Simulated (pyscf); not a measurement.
Thermochemistry of product channels of H₃C–Al(OH)–OH (SMILES [CH3][Al]([OH])[OH]) + H₂O (SMILES O) on the singlet surface, in kJ/mol, from ωB97M-D3(BJ)/def2-TZVP energies (ideal gas, 1 atm, RRHO with modes under 100 cm⁻¹ raised to 100, one conformer, R ln 2 for chiral ones without a mode under 150 cm⁻¹). PySCF, gas phase, ωB97X-D3(BJ)/def2-SVP geometries.

```tsv
products	ΔE	ΔH(298 K)	ΔG(298 K)	ΔG(900 K)
HO–Al(OH)–OH (SMILES [OH][Al]([OH])[OH]) + CH₄ (SMILES C)	(withheld)	-137.4	-129.2	(withheld)
HO–CH₂–Al(OH)–OH (SMILES O[CH2][Al]([OH])[OH]) + H₂ (SMILES [H][H])	+128.9	+113.7	+125.8	+145.4
```

Problem. What belongs in the gaps?

Solution. 
- HO–Al(OH)–OH (SMILES [OH][Al]([OH])[OH]) + CH₄ (SMILES C), ΔE: -139.3
- HO–Al(OH)–OH (SMILES [OH][Al]([OH])[OH]) + CH₄ (SMILES C), ΔG(900 K): -110.3

These are energies of the channels, which say nothing of barriers. In the HO–CH₂–Al(OH)–OH minimum used here, the oxygen of the CH₂OH group also binds to aluminium, closing a three-membered Al–C–O ring. HO–CH₂–Al(OH)–OH lies 140.5 kJ/mol over its isomer H₃C–O–Al(OH)–OH (electronic energy, ωB97M-D3(BJ)/def2-TZVP).
